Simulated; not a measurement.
# Nudged elastic band run: AlFH₃Si

Input:

```yaml
crystal:
  periodic: [false, false, false]
  atoms:
    - { symbol: F, position_ang: [-1.931604, -1.361361, 0.164441] }
    - { symbol: Si, position_ang: [-0.391382, -1.041268, -0.235062] }
    - { symbol: Al, position_ang: [0.481862, 1.130706, 0.105072] }
    - { symbol: H, position_ang: [0.324486, -2.336079, -0.262434] }
    - { symbol: H, position_ang: [2.018085, 1.293703, -0.189032] }
    - { symbol: H, position_ang: [-0.501447, 2.314299, 0.417015] }
magnetization:
  spin_polarized: true
  initial_magnetization: 1
basis:
  gaussian: { orbitals: def2-SVP }
hamiltonian:
  xc: { name: BHLYP }
  dispersion: d4
neb:
  order_check: false
  images: 5
  f_tol: 0.03
  max_iterations: 60
  initial_path: idpp
  final_atoms:
    - { symbol: F, position_ang: [0.27843147, -2.23172533, -0.74160848] }
    - { symbol: Si, position_ang: [-0.55715045, -0.97467266, -0.14554121] }
    - { symbol: Al, position_ang: [0.49042721, 1.13005254, 0.09468456] }
    - { symbol: H, position_ang: [-1.72996976, -1.53170599, 0.56464681] }
    - { symbol: H, position_ang: [1.8927329, 1.36867606, -0.56983835] }
    - { symbol: H, position_ang: [-0.37447137, 2.23937537, 0.79765665] }
```

Launched with:

```bash
$ dft run input.yaml --threads 1 --pin off --max-ram 2048MiB --backend cpu --events-out ev --progress --plain --runs-dir out
```

Output, in part (warnings, iteration lines, the closing report on the highest movable image, with atoms numbered from 0):

```
NEB end point (image 0): max|allowed force component| = 1.192e-2 eV/Å (the criterion of neb.relax_end_points is 1.000e-2)
NEB end point (image 6): max|allowed force component| = 9.966e-3 eV/Å (the criterion of neb.relax_end_points is 1.000e-2)
NEB iter   1: max|band force component| = 1.519e0 eV/Å  barrier→ = 0.6571 eV  barrier← = 0.6571 eV  Δτ_max = 0.1450 Å  (220 SCF iters)
NEB iter   2: max|band force component| = 3.771e-1 eV/Å  barrier→ = 0.5159 eV  barrier← = 0.5159 eV  CI = image 3  Δτ_max = 0.1501 Å  (163 SCF iters)
NEB iter   3: max|band force component| = 3.784e-1 eV/Å  barrier→ = 0.4916 eV  barrier← = 0.4917 eV  CI = image 3  Δτ_max = 0.0772 Å  (162 SCF iters)
NEB iter   4: max|band force component| = 3.799e-1 eV/Å  barrier→ = 0.4618 eV  barrier← = 0.4618 eV  CI = image 3  Δτ_max = 0.0775 Å  (158 SCF iters)
NEB iter   5: max|band force component| = 4.070e-1 eV/Å  barrier→ = 0.4292 eV  barrier← = 0.4292 eV  CI = image 3  Δτ_max = 0.0775 Å  (157 SCF iters)
NEB iter   6: max|band force component| = 4.571e-1 eV/Å  barrier→ = 0.3871 eV  barrier← = 0.3871 eV  CI = image 3  Δτ_max = 0.1546 Å  (151 SCF iters)
NEB iter   7: max|band force component| = 5.114e-1 eV/Å  barrier→ = 0.2905 eV  barrier← = 0.2905 eV  CI = image 3  Δτ_max = 0.1990 Å  (158 SCF iters)
NEB iter   8: max|band force component| = 1.398e0 eV/Å  barrier→ = 0.2326 eV  barrier← = 0.2326 eV  CI = image 2  Δτ_max = 0.1946 Å  (157 SCF iters)
NEB iter   9: max|band force component| = 3.173e-1 eV/Å  barrier→ = 0.2367 eV  barrier← = 0.2368 eV  CI = image 2  Δτ_max = 0.1891 Å  (158 SCF iters)
NEB iter  10: max|band force component| = 4.584e-1 eV/Å  barrier→ = 0.2360 eV  barrier← = 0.2360 eV  CI = image 2  Δτ_max = 0.0643 Å  (159 SCF iters)
NEB iter  11: max|band force component| = 3.526e-1 eV/Å  barrier→ = 0.2358 eV  barrier← = 0.2358 eV  CI = image 2  Δτ_max = 0.0983 Å  (142 SCF iters)
NEB iter  12: max|band force component| = 2.582e-1 eV/Å  barrier→ = 0.2357 eV  barrier← = 0.2357 eV  CI = image 2  Δτ_max = 0.0812 Å  (142 SCF iters)
NEB iter  13: max|band force component| = 9.617e-2 eV/Å  barrier→ = 0.2356 eV  barrier← = 0.2356 eV  CI = image 2  Δτ_max = 0.0357 Å  (141 SCF iters)
NEB iter  14: max|band force component| = 6.528e-2 eV/Å  barrier→ = 0.2356 eV  barrier← = 0.2356 eV  CI = image 2  Δτ_max = 0.0039 Å  (137 SCF iters)
NEB iter  15: max|band force component| = 2.942e-2 eV/Å  barrier→ = 0.2356 eV  barrier← = 0.2356 eV  CI = image 2  Δτ_max = 0.0000 Å  (264 SCF iters)
Total energy: -17232.00213626 eV, -633.2643982369 hartree
Atom 0 at    -1.719073    -1.260616    -0.861433 Å, force     0.000891     0.000464     0.000282 eV/Å
Atom 1 at    -0.182578    -1.280227    -0.302955 Å, force    -0.000521     0.001255    -0.002953 eV/Å
Atom 2 at     0.538343     1.060657     0.021998 Å, force    -0.001528    -0.001019    -0.001133 eV/Å
Atom 3 at    -0.195262    -2.141323     0.914721 Å, force     0.000351    -0.001284     0.002606 eV/Å
Atom 4 at     1.547870     1.697326    -1.005844 Å, force     0.000823    -0.000099    -0.000091 eV/Å
Atom 5 at     0.010699     1.924183     1.233513 Å, force    -0.000017     0.000683     0.001290 eV/Å
Dipole moment:     0.333495     0.106727     0.113201 e Å
```

The run converged. A vibrational analysis at the climbing image gives one clearly imaginary mode, 176i cm⁻¹: a first-order saddle point.

Final band (atoms are numbered from 1 in the order of the input):

| image | path coordinate (Å) | energy (kJ/mol) | height of Si2 over the plane of its neighbours (Å) |
| --- | --- | --- | --- |
| 0 | 0.00 | 0.0 | -0.22 |
| 1 | 1.16 | 12.3 | -0.50 |
| 2 | 2.32 | 22.7 | -0.57 |
| 3 | 2.83 | 20.0 | -0.53 |
| 4 | 3.33 | 12.1 | -0.44 |
| 5 | 3.84 | 3.1 | -0.27 |
| 6 | 4.34 | 0.0 | 0.19 |

Run time: 3.6 min on 1 thread of Arm Neoverse V2 (shared host), peak memory 0.16 GiB.
